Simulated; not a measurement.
in.yaml

```yaml
crystal:
  periodic: [false, false, false]
  atoms:
    - {symbol: F, position_ang: [0.000000, 0.000000, 0.000000]}
    - {symbol: As, position_ang: [0.000000, 0.000000, 1.737000]}
basis:
  gaussian: {orbitals: def2-TZVPP, fitting: {mean_field: def2-universal-jkfit}}
magnetization: {spin_polarized: false, initial_magnetization: 2}
correlation: {method: fci, electrons: all}
```

```sh
$ dft run in.yaml --threads 1 --pin off --events-out ev --progress --plain --max-ram 2393MiB
```

(1) What does the program do with this input?

Answers

(1) Out of memory. The input was made wrong on purpose (too large for memory), so the run isn't a sound calculation of what was asked.
```
343 factors; integrals over basis functions are off by at most 1.6e0 eV
mean field evaluation 1: about -63501.4806 eV, gradient 2.5e1 eV
mean field evaluation 2: about -63502.0890 eV, gradient 2.0e1 eV
mean field evaluation 4: about -63502.7348 eV, gradient 4.6e-1 eV
mean field evaluation 8: about -63502.7366 eV, gradient 6.7e-7 eV
mean field -63502.73664461 eV, -2333.6825279884 hartree, gradient 6.7e-7 eV, S^2 2.000000; 0 other end points of the search recorded, 0 dependent functions left out
reference -63502.73664461 eV, -2333.6825279884 hartree; 22, 20 occupied and 57, 59 virtual orbitals, 343 factors
Error: with its determinants' occupation strings, the run needs more than 1.7e10 GiB of memory, and 2.33 GiB are given
refused for memory
```

The run behind this (2 atoms in its input) lasted 1.6 s of wall time on one thread of Intel Xeon Platinum 8259CL. The host was shared, so the time is rough. The program was a development build.
